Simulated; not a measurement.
One group Y is varied and pulled off as a radical: drum (HSn)5(YSn)O6(HCO2)6. All species are isolated molecules in the gas phase. Each species was relaxed from one start; no search for lower structures was made at this level. In the def2 sets, heavy atoms carry core potentials. Quantity: electronic energy of homolysis of the metal–ligand bond (relaxed doublet parts, no counterpoise, zero-point or spin–orbit term). Level 1: PBE-D3(BJ)/def2-SVP. Level 2: PBE0-D3(BJ)/def2-SVP // PBE-D3(BJ)/def2-SVP. In def2-SVP the basis set superposition error makes bonds too strong.

```json
[
 {"case": "cyclopentyl: drum (HSn)5(cyclopentylSn)O6(HCO2)6", "level 1 (kcal/mol)": "62.2", "level 2 (kcal/mol)": "65.7"},
 {"case": "ethyl: drum (HSn)5(ethylSn)O6(HCO2)6", "level 1 (kcal/mol)": "66.8", "level 2 (kcal/mol)": "70.0"},
 {"case": "but-3-enyl: drum (HSn)5(but-3-enylSn)O6(HCO2)6", "level 1 (kcal/mol)": "68.3", "level 2 (kcal/mol)": "withheld"},
 {"case": "methyl: drum (HSn)5(methylSn)O6(HCO2)6", "level 1 (kcal/mol)": "70.4", "level 2 (kcal/mol)": "73.5"},
 {"case": "2,2,2-trifluoroethyl: drum (HSn)5(2,2,2-trifluoroethylSn)O6(HCO2)6", "level 1 (kcal/mol)": "73.3", "level 2 (kcal/mol)": "76.7"},
 {"case": "phenyl: drum (HSn)5(phenylSn)O6(HCO2)6", "level 1 (kcal/mol)": "77.8", "level 2 (kcal/mol)": "82.5"}
]
```

Problem. Fit level 2 = a + b·x to the 5 complete rows by least squares, with x = level 1 in kcal/mol. Give a, b and the rms residual, and predict the withheld value.

Solution. Means of the 5 rows: x̄ = 70.1, ȳ = 73.68 kcal/mol. Σ(x − x̄)² = 142.92 and Σ(x − x̄)(y − ȳ) = 152.71, so b = 1.068 and a = ȳ − b·x̄ = -1.19 kcal/mol. The rms residual is 0.45 kcal/mol. At x = 68.3 the line gives 71.8 kcal/mol. The run for but-3-enyl: drum (HSn)5(but-3-enylSn)O6(HCO2)6 gave 71.3 kcal/mol, so the line is off by 0.5 kcal/mol, within twice the rms residual.

Codes: unnamed code.
